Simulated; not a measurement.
The gradient vanishes at this geometry of CH4.

```xyz
5

C      0.0000     0.0000     0.5192
H      0.9406     0.0000    -0.1298
H      0.0000     0.9406    -0.1299
H     -0.9406     0.0000    -0.1298
H      0.0000    -0.9406    -0.1299
```
Charge 0, spin multiplicity 1.

Problem. Minimum or saddle, according to frozen-core CCSD(T)/def2-TZVP, restricted?

Solution. Saddle of order 3, 998i, 655i, 654i cm⁻¹. Modes (cm⁻¹): 998i, 655i, 654i, 1176, 1365, 2672, 2719, 2852, 2852. The lowest imaginary mode moves mainly H2, H3, H4, H5. Stepping along it and relaxing lowers the energy by 483.1 kJ/mol: the bonds are kept, in a shape that is tetrahedral (that point against this one: C–H 1.09 against 1.14 Å; sorted bond angles differing by up to 38°), and the point group is then Td (minimum).
